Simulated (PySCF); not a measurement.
## ORD: SMILES N[C@]12CC[C@H]1C2, C5H9N

Cartesian coordinates in Å; atom numbers follow the order of the lines, from 1:
```xyz
15

N     1.151    1.069    1.253
C     0.462    0.301    0.279
C    -0.600    0.802   -0.714
C    -1.368   -0.523   -0.520
C    -0.299   -0.992    0.459
C     1.033   -0.986   -0.233
H     0.512    1.646    1.789
H     1.849    1.668    0.826
H    -0.238    1.006   -1.722
H    -1.151    1.669   -0.351
H    -2.345   -0.386   -0.062
H    -1.475   -1.138   -1.413
H    -0.484   -1.574    1.346
H     1.860   -1.381    0.336
H     1.089   -1.172   -1.296
```

Computed, not measured: TDDFT CAM-B3LYP/aug-cc-pVDZ circular dichroism and optical rotation, one conformer, gas phase in PySCF 2.14.0. Geometry: GFN2-xTB.

The molecule is flexible and this is one conformer; a measurement averages over conformers.

Stereocentres: C2 S, C5 S.

(1) Give the optical rotatory dispersion at 633, 589.3, 546, 436, 405, 365, 355 nm.

(2) And for the mirror image at 589.3 nm?

(3) What is the molar rotation [Φ] = [α]·M/100 of the geometry above at 589.3 nm?

Answers

(1) [α] in deg dm⁻¹ (g/mL)⁻¹:
| λ (nm) | origin-invariant length gauge | modified velocity gauge | length gauge (centre of mass) | isotropic polarisability (au) |
| --- | --- | --- | --- | --- |
| 633 | -56.2 | -54.6 | -56.3 | 66.6 |
| 589.3 | -67.2 | -65.4 | -67.3 | 66.8 |
| 546 | -81.9 | -79.8 | -82.0 | 67.1 |
| 436 | -155.5 | -152.1 | -155.7 | 68.4 |
| 405 | -197.2 | -193.2 | -197.4 | 69.0 |
| 365 | -285.3 | -280.3 | -285.5 | 70.0 |
| 355 | -317.6 | -312.4 | -317.8 | 70.4 |

(2) +67.2 deg dm⁻¹ (g/mL)⁻¹ (origin-invariant length gauge): the same size and the opposite sign.

(3) With M = 83.13 g/mol, -55.9 deg cm² dmol⁻¹ (origin-invariant length gauge).

The first excitation lies at 5.73 eV (216 nm) with R = -11.8 × 10⁻⁴⁰ esu² cm² (velocity form).

Run time: the PySCF run behind this (15 atoms in its input) took 58 s of wall time on one thread of Arm Neoverse V1, with a peak memory of 0.94 GiB. The host was shared with other jobs.
